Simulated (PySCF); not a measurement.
**NMR data sheet: Maleimide**

```yaml
Formula: C4H3NO2
SMILES: O=C1C=CC(=O)N1
InChI: InChI=1S/C4H3NO2/c6-3-1-2-4(7)5-3/h1-2H,(H,5,6,7)
Point_group_of_the_computed_structure: C2v
Degrees_of_unsaturation: 4
Carbon_signals: 2
Proton_signals: 2
```

Mapped SMILES: `[O:1]=[C:2]1[CH:3]=[CH:4][C:5](=[O:6])[NH:7]1`. Each H is labelled by its parent atom.

Computational details: coordinates at the PBE0-D3(BJ)/def2-TZVP level, B97-2/pcSseg-2 with gauge-including orbitals, in PySCF 2.14 (one computed conformer, no solvent model, equivalent nuclei averaged, non-relativistic).

δ = σ(ref) − σ, references computed at the same level: TMS for $^{1}$H and $^{13}$C; $^{15}$N vs NH3; $^{17}$O vs H2O.

```tsv
carbon	δC, type	δH (multiplicity)	HMBC from (2–3 bonds)	span of the C tensor (ppm)
C2/C5	176.7, C	–	H(C3)/H(C4)	156
C3/C4	142.9, CH	6.71 (s)	H(C3)/H(C4)	225
```

Other nuclei:
```csv
atoms,nucleus,environment,δ (ppm),σ (ppm)
H(N7),$^{1}$H,hydrogen on an amide-type nitrogen,6.45,25.19
N7,$^{15}$N,amide-type nitrogen,164.8,97.0
O1/O6,$^{17}$O,amide-type carbonyl oxygen,490.5,-162.8
```

Carbon types of the structure: 2 × C, 2 × CH, leaving 1 H on heteroatoms. δC 176.7: amide carbonyl carbon; lone-pair donation from the attached heteroatom keeps it upfield of a ketone carbonyl. δC 142.9: β carbon of a C=C–C=O unit; conjugation with the carbonyl draws π density from the β position. δH 6.71: hydrogen on a β carbon of a C=C–C=O unit; olefinic region. δH 6.45: hydrogen on an amide-type nitrogen; labile proton, position sensitive to the medium.

OH/NH shifts are gas-phase values; hydrogen bonding in solution moves them, usually downfield. Shifts are as computed. Against solution values, carbons near 30 ppm lie about +3 ppm off and those near 130 ppm about +7 ppm. Of 1211 compounds with measured shifts, 218 miss one by over three times the rms of a fit or turn the order of signals round; such compounds aren't used in these exercises. Hydrogen bonding in solution shields acid and N–H amide carbonyl oxygens by tens of ppm. The C=O carbon of an acid or of an amide with N–H lies up to 10 ppm further downfield in solution, through hydrogen bonding that the calculation lacks. Unscaled 17O shifts of doubly bonded oxygen tend to come out too high, by tens of ppm or more. Experimental scales use liquid or dissolved standards, which lie at an offset from isolated NH3 (liquid NH3: subtract about 20 ppm) and H2O (liquid H2O: subtract about 36 ppm). Unscaled 15N shifts of sp2 nitrogen come out 20 to 40 ppm too high even then.

Timing: the B97-2/pcSseg-2 NMR shielding run behind this (10 atoms in its input) took 16 s on 2 threads of Intel Xeon 6975P-C, with a peak memory of 1.9 GiB. The host was shared with other jobs, which can slow a run.
